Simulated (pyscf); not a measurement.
Thermochemistry of product channels of O=Hf=O + CH₄ on the singlet surface, in kJ/mol, from CCSD(T)/def2-TZVPP + ΔMP2(QZVPP) energies (ideal gas, 1 atm, RRHO with modes under 100 cm⁻¹ raised to 100, one conformer, R ln 2 for chiral ones without a mode under 150 cm⁻¹). Single points on ωB97X-D3(BJ)/def2-SVP structures (PySCF, gas phase). MP2 and CC: frozen core, UHF for open shells. ΔMP2 is the change of the MP2 total energy from the triple- to the quadruple-zeta basis.

| products | ΔE | ΔH(298 K) | ΔG(298 K) | ΔG(600 K) |
|---|---|---|---|---|
| H₃C–O–HfH=O | -110.6 | -111.6 | -76.0 | -41.2 |
| O=HfH–OH + CH₂ [singlet] | [?] | +282.4 | +272.3 | +259.4 |

**Question.** Some entries are withheld; supply them.

**Answer.** 
- O=HfH–OH + CH₂ [singlet], ΔE: +309.6

The channel to H₃C–O–HfH=O turns unfavourable between 298 and 1200 K (ΔG from -76.0 kJ/mol to +21.7 kJ/mol).

These are energies of the channels, which say nothing of barriers. H₃C–O–HfH=O lies 82.3 kJ/mol over its isomer H₃C–Hf(=O)–OH (electronic energy, ωB97M-D3(BJ)/def2-TZVP). CH₂ [singlet] is an excited spin state, 37.3 kJ/mol over the triplet at ωB97X-D3(BJ)/def2-TZVP. A restricted singlet here is unstable towards spin polarisation, as is usual where a triplet lies low; its energy is less safe. The CCSD(T) − MP2 part came from the unnamed code, without density fitting, on the same reference. The frozen core leaves the outer d or s,p core shells of the metals and heavy elements correlated in the MP2 and CC values, and def2-TZVPP describes them poorly, which can shift differences by a few kcal/mol. Elements past Kr carry the def2 core potentials, without spin-orbit coupling.
